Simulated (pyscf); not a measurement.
Single points on ωB97X-D3(BJ)/def2-SVP structures (PySCF, gas phase).

SMILES: FCC(F)F
```xyz
8

F     -2.0352    -0.1131    -1.8789
C     -0.7817     0.0803    -1.3591
C     -0.6272     1.5317    -0.9545
F      0.5737     1.6754    -0.3385
F     -0.6399     2.3227    -2.0515
H     -0.0178    -0.1609    -2.1171
H     -0.6408    -0.5617    -0.4739
H     -1.4270     1.8682    -0.2712
```
Charge 0, spin multiplicity 1.

Task: What are the homolytic bond dissociation enthalpies (298 K) of F–CH₂–CH(F)–F at ωB97M-D3(BJ)/def2-TZVP, weakest first?

Result: C–C to •H₂C–F + F–CH•–F: 389.8 kJ/mol; C–H to F–CH•–CH(F)–F + H•: 418.5 kJ/mol; C–H to F–CH₂–C•(F)–F + H•: 423.9 kJ/mol; C–F to F• + •H₂C–CH(F)–F: 461.5 kJ/mol; C–F to F–CH•–CH₂–F + F•: 490.5 kJ/mol. Ring and multiple bonds, and those that leave no two simple radicals, are not listed. F–CH₂–CH(F)–F lies 82.7 kJ/mol over its isomer H₃C–C(F)(F)–F, and others may lie lower still (electronic energy, ωB97M-D3(BJ)). •H₂C–CH(F)–F lies 22.5 kJ/mol over its isomer H₃C–C•(F)–F, and others may lie lower still (electronic energy, ωB97M-D3(BJ)). Left out: the spin-orbit lowering of F.
